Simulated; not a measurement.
Molecule: C₇H₁₃, net charge 0, doublet state. It need not be the lowest isomer of its formula. SMILES: C=CC[CH]C(C)C
Geometry from a B3LYP-D3(BJ)/def2-TZVP optimisation:
```
C
H 1 1.0957
C 1 1.4922 2 108.03
H 3 1.0851 1 117.96 2 175.57
C 3 1.4945 4 119.38 1 -171.47
H 5 1.0937 3 109.86 4 -18.39
H 5 1.0970 6 107.20 3 119.61
C 5 1.5094 6 109.29 7 117.16
C 8 1.3270 5 124.91 6 -125.24
H 9 1.0826 8 121.71 5 -178.48
H 9 1.0844 10 116.88 8 179.73
H 8 1.0866 9 119.49 10 -0.82
C 1 1.5357 2 108.23 3 120.49
H 13 1.0910 1 111.25 2 -59.74
H 13 1.0925 14 108.32 1 -122.16
H 13 1.0930 14 107.85 15 -116.47
C 1 1.5399 2 107.43 3 -120.40
H 17 1.0900 1 110.99 2 59.35
H 17 1.0928 18 108.17 1 -121.39
H 17 1.0930 18 108.36 19 -116.80
```
Charge 0, spin multiplicity 2.


Quantity: enthalpy of formation at 298 K (from the atomisation energy, B3LYP-D3(BJ)/def2-TZVP harmonic zero-point and thermal terms from the program, and the atoms' enthalpies of formation in the G2/97 table; no spin-orbit terms, and no core term in the frozen-core levels), in eV. Cores are frozen in the correlated levels unless marked. UHF or UKS for open shells. No spin-orbit coupling. No relativistic terms. The coupled-cluster limit lacks core correlation, which all-electron functionals hold. CBS(X,Y): correlation extrapolated as X^-3; Hartree-Fock from the larger set. [CCSD(T)-MP2]/basis is that difference in the basis named.

```csv
level,program,enthalpy of formation at 298 K (eV),minus last row
BLYP-D4/def2-TZVPD,unnamed code + dftd4,1.73,0.25
r2SCAN/def2-TZVPD,unnamed code,1.22,-0.26
PBE0/def2-SVP,unnamed code,0.13,-1.35
PBE0/def2-TZVP,unnamed code,1.01,-0.47
BHLYP-D4/def2-TZVPD,unnamed code + dftd4,3.17,1.69
MP2/6-31G,unnamed code,11.74,10.26
RI-MP2/cc-pVTZ,unnamed code,2.48,1.00
CCSD/6-31G*,unnamed code,8.77,7.29
CCSD(T)/cc-pVTZ,unnamed code,3.27,1.79
"RI-MP2/CBS(cc-pVTZ,cc-pVQZ)+[CCSD(T)-MP2]/cc-pVTZ",unnamed code,1.48,0.00
```
